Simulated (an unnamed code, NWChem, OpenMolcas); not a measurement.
# Computed against measured: atomisation enthalpy at 298 K

6 molecules with oxygen; the atomisation enthalpy at 298 K in kJ/mol, computed less measured. Shapes, held fixed at every level: PBE0-D4/def2-TZVP. Flexible molecules stand in one conformer, not always the lowest. Thermal terms are harmonic and unscaled (PBE0-D4/def2-TZVP); the spin-orbit lowering of the free atoms is taken from their spectra. Programs: unnamed code, NWChem 7.3.0, OpenMolcas 26.06. A level may come from different programs for different species; with the same settings they agree closely. Measured values: Active Thermochemical Tables, CRC Handbook of Chemistry and Physics.

Levels: A = B3LYP/6-31G* (spherical functions); B = PBE0-D4/def2-TZVPP; C = wB97M-V/cc-pVDZ.

| molecule | from tabulated heats | A | B | C |
| --- | --- | --- | --- | --- |
| C2H6O (dimethyl ether) | 3175 | -4 | -2 | -16 |
| C2H6O (ethanol) | 3226 | -32 | -3 | -24 |
| C3H6O (acetone) | 3924 | -12 | +19 | -15 |
| C3H8O (SMILES CCCO) | 4399 | -37 | +6 | -25 |
| C3H8O2 (dimethoxymethane) | 4742 | -12 | +7 | -12 |
| C4H8O (ethyl vinyl ether) | 5002 | -18 | +27 | -22 |

Sum up the errors.


```
                             level                    kind  mean error  mean absolute error  worst case
B3LYP/6-31G* (spherical functions)           global hybrid       -19.2                 19.2       C3H8O
                PBE0-D4/def2-TZVPP           global hybrid        +9.0                 10.7       C4H8O
                   wB97M-V/cc-pVDZ  range-separated hybrid       -19.0                 19.0       C3H8O
```

On this set PBE0-D4/def2-TZVPP has the smallest mean absolute error and B3LYP/6-31G* (spherical functions) the largest. Without C3H8O the largest would be that of wB97M-V/cc-pVDZ. B3LYP/6-31G* (spherical functions) is too low in 6 of 6; PBE0-D4/def2-TZVPP is too high in 4 of 6; wB97M-V/cc-pVDZ is too low in 6 of 6. Heats of the atoms come from ATcT where it has them. The levels differ in basis as well as in method. The largest two are near a tie. For PBE0-D4/def2-TZVPP the error tends to grow with the atomisation enthalpy. The set is small.

Run times, on various AMD EPYC, Arm Neoverse and Intel Xeon processors (where recorded): PBE0-D4/def2-TZVPP single point in the unnamed code (6 runs, 9 to 13 atoms), 1.1 to 3.1 s each on 2 to 4 threads; PBE0-D4/def2-TZVP vibrational analysis in the unnamed code (6 runs, 9 to 13 atoms), 36 s to 2.7 min each on 2 to 4 threads. The times give a sense of scale, and aren't a controlled comparison. Some hosts were shared with other jobs. The unnamed code was a development build.
